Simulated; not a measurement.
## Energy of hexagonal-diamond Ge less that of diamond-structure Ge, by level of theory

No measured value is used here.

| level (code) | value (meV/atom) |
|---|---|
| LDA | 16 |
| PBE | 17 |
| PBEsol | 16 |
| PBE-D3(BJ) | 18 |
| rVV10 | ___ |
| r²SCAN | 17 |
| r²SCAN+rVV10 | 17 |

Q: Complete the blanks.

A: 
- rVV10, value (meV/atom): 21

PBE-D3(BJ): the relaxation could not lower the start's symmetry, so the cell can be a saddle point above a distorted one. Each level is taken at its own relaxed cell. The program's density-functional and Hartree–Fock values are scalar-relativistic unless marked +SOC, with PAW data made under PBE.

The hexagonal cell (space group P6₃/mmc) was built as a model, except at PBE-D3(BJ), where it comes from the Materials Project entry mp-1007760 of the same structure type.
